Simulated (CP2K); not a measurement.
# GFN1-xTB run of C2H3Al (ethynylalumane)

Aim: the vertical singlet–triplet gap of C2H3Al (ethynylalumane) at GFN1-xTB, from 2 runs. 

The calculation is run with CP2K 2026.2.

7 further runs of the same task are left out: 6 that didn't finish, 1 set aside as unsound or not needed. Runs told in other sessions of the task aren't counted.

## 1. Starting point

C2H3Al has 6 atoms, charge 0, and is taken as a singlet. SMILES: `C#[C][AlH2]`. The shape is that of a PBE0-D4/def2-TZVP optimisation.

Bond lengths: C1–C2 1.212 Å, C2–Al3 1.905 Å, C1–H4 1.066 Å, Al3–H5 1.580 Å, Al3–H6 1.580 Å. Angles: C1–C2–Al3 179.9°, C2–C1–H4 180.0°, C2–Al3–H5 118.8°, C2–Al3–H6 118.8°, H5–Al3–H6 122.4°.

## 2. The energy at GFN1-xTB

molecule.pdb

```
HETATM    1 C    MOL A   1      -0.793  -1.638  -0.298  1.00  0.00           C
HETATM    2 C    MOL A   1      -0.266  -0.564  -0.106  1.00  0.00           C
HETATM    3 Al   MOL A   1       0.565   1.124   0.195  1.00  0.00          AL
HETATM    4 H    MOL A   1      -1.257  -2.583  -0.467  1.00  0.00           H
HETATM    5 H    MOL A   1       1.357   1.805  -0.990  1.00  0.00           H
HETATM    6 H    MOL A   1       0.437   1.792   1.621  1.00  0.00           H
END
```

gas.inp

```
&GLOBAL
  PROJECT gas
  RUN_TYPE ENERGY
  PRINT_LEVEL MEDIUM
&END GLOBAL

&FORCE_EVAL
  METHOD QUICKSTEP
  &DFT
    ! Quickstep
    &QS
      METHOD XTB
      EPS_DEFAULT 1.0E-10
      &XTB
        GFN_TYPE 1
        CHECK_ATOMIC_CHARGES F
      &END XTB
    &END QS
    ! isolated system
    &POISSON
      PERIODIC NONE
      POISSON_SOLVER ANALYTIC
    &END POISSON
    &SCF
      SCF_GUESS ATOMIC
      EPS_SCF 1.0E-07
      MAX_SCF 100
      &DIAGONALIZATION
        ALGORITHM STANDARD
      &END DIAGONALIZATION
      &MIXING
        METHOD DIRECT_P_MIXING
        ALPHA 0.4
      &END MIXING
    &END SCF
    &PRINT
      &MOMENTS
        PERIODIC F
        REFERENCE COM
        MAX_MOMENT 1
      &END MOMENTS
      &MO ON
        ENERGIES T
        OCCUPATION_NUMBERS T
        NDIGITS 6
        &EACH
          QS_SCF 0
        &END EACH
        ADD_LAST NUMERIC
      &END MO
      &HIRSHFELD OFF
      &END HIRSHFELD
    &END PRINT
  &END DFT
  ! atoms, cell and kinds
  &SUBSYS
    &CELL
      ABC 12.6 14.4 12.6
      PERIODIC NONE
    &END CELL
    &TOPOLOGY
      COORD_FILE_NAME molecule.pdb
      COORD_FILE_FORMAT PDB
      CONN_FILE_FORMAT OFF
      &CENTER_COORDINATES
      &END CENTER_COORDINATES
    &END TOPOLOGY
  &END SUBSYS
&END FORCE_EVAL
```

Run with:

```console
$ OMP_NUM_THREADS=1 cp2k.psmp -i gas.inp -o gas.out
```

The program printed (excerpt; [...] marks lines left out):

```text
CP2K| version string:                                       CP2K version 2026.2
[...]
 GLOBAL| Method name                                                        CP2K
[...]
 GLOBAL| Run type                                                         ENERGY
[...]
                             - Atoms:                                          6
[...]
                             - Spherical basis functions:                     23
[...]
 Number of electrons:                                                         14
[...]
     1 P_Mix/Diag. 0.40E+00    0.0     0.35676357        -7.0262594023 -7.03E+00
[...]
    11 DIIS/Diag.  0.12E-06    0.0     0.00000007        -7.0382930776 -1.47E-12
  *** SCF run converged in    11 steps ***
[...]
 TB_DIPOLE| Moment [Debye]         -0.06824759      -0.14017188      -0.02600040
 TB_DIPOLE| Derivative [a.u.]       0.00000000       0.00000000       0.00000000
[...]
 ENERGY| Total FORCE_EVAL ( QS ) energy [hartree]             -7.038293077588273
[...]
```

Run time: 0.28 s. Hardware: 1 thread of Arm Neoverse V2, shared host.

## 3. The triplet, same level

molecule.pdb is that of step 2.

gas.inp

```
&GLOBAL
   PROJECT_NAME gas
   RUN_TYPE ENERGY
   PRINT_LEVEL MEDIUM
&END GLOBAL

&FORCE_EVAL
   METHOD Quickstep
   &DFT
      MULTIPLICITY 3
      UNRESTRICTED_KOHN_SHAM T
      &QS
         METHOD XTB
         EPS_DEFAULT 1.0E-10
         &XTB
            GFN_TYPE 1
            CHECK_ATOMIC_CHARGES F
         &END XTB
      &END QS
      &POISSON
         PERIODIC NONE
         POISSON_SOLVER ANALYTIC
      &END POISSON
      &SCF
         SCF_GUESS ATOMIC
         EPS_SCF 1.0E-07
         MAX_SCF 40
         &OT
            MINIMIZER CG
            PRECONDITIONER FULL_SINGLE_INVERSE
         &END OT
         &OUTER_SCF
            EPS_SCF 1.0E-07
            MAX_SCF 10
         &END OUTER_SCF
      &END SCF
      # extra output
      &PRINT
         &MOMENTS
            PERIODIC F
            REFERENCE COM
            MAX_MOMENT 1
         &END MOMENTS
         &MO_CUBES
            NLUMO 3
            NHOMO -1
            WRITE_CUBE F
         &END MO_CUBES
         &HIRSHFELD OFF
         &END HIRSHFELD
      &END PRINT
   &END DFT
   &SUBSYS
      &CELL
         ABC 12.6 14.4 12.6
         PERIODIC NONE
      &END CELL
      &TOPOLOGY
         COORD_FILE_NAME molecule.pdb
         COORD_FILE_FORMAT PDB
         CONN_FILE_FORMAT OFF
         &CENTER_COORDINATES
         &END CENTER_COORDINATES
      &END TOPOLOGY
   &END SUBSYS
&END FORCE_EVAL
```

Run with:

```console
$ OMP_NUM_THREADS=1 cp2k.psmp -i gas.inp > gas.out 2>&1
```

The program printed (excerpt; [...] marks lines left out):

```text
CP2K| version string:                                       CP2K version 2026.2
[...]
 GLOBAL| Method name                                                        CP2K
[...]
 GLOBAL| Run type                                                         ENERGY
[...]
                             - Atoms:                                          6
[...]
                             - Spherical basis functions:                     23
[...]
 Number of electrons:                                                          8
[...]
     1 OT CG       0.80E-01    0.0     0.05013743        -6.7645844708 -6.76E+00
[...]
    31 OT CG       0.25E+00    0.0     0.00000008        -6.8129991556 -5.96E-13
  *** SCF run converged in    31 steps ***
[...]
 TB_DIPOLE| Moment [Debye]          0.23604774       0.47914026       0.08555635
 TB_DIPOLE| Derivative [a.u.]       0.00000000       0.00000000       0.00000000
[...]
 ENERGY| Total FORCE_EVAL ( QS ) energy [hartree]             -6.812999155603129
[...]
```

Wall time 0.72 s (1 thread of Arm Neoverse V2, shared host).

## 4. Outcome

At GFN1-xTB:

| quantity | value |
| --- | --- |
| singlet: total energy | -7.03829 Eh |
| singlet: dipole moment (from atomic charges alone) | 0.16 D |
| singlet: HOMO energy | -12.12 eV |
| singlet: dispersion energy | -3.31 kJ/mol |
| triplet: total energy | -6.81300 Eh |
| triplet: dipole moment (from atomic charges alone) | 0.54 D |
| triplet: HOMO energy (highest over α and β) | -5.91 eV |
| triplet: dispersion energy | -3.31 kJ/mol |
| vertical energy of the triplet above the singlet | 6.131 eV |

The method runs without spin polarisation, so open shells lack the exchange term that lowers high spin: such gaps come out too high and can have the wrong sign. At this shape the triplet lies 6.13 eV (592 kJ/mol) above the singlet. The dipole (singlet) comes from point charges on the atoms alone, without atomic dipoles, so it is partial. The dipole (triplet) comes from point charges on the atoms alone, without atomic dipoles, so it is partial.
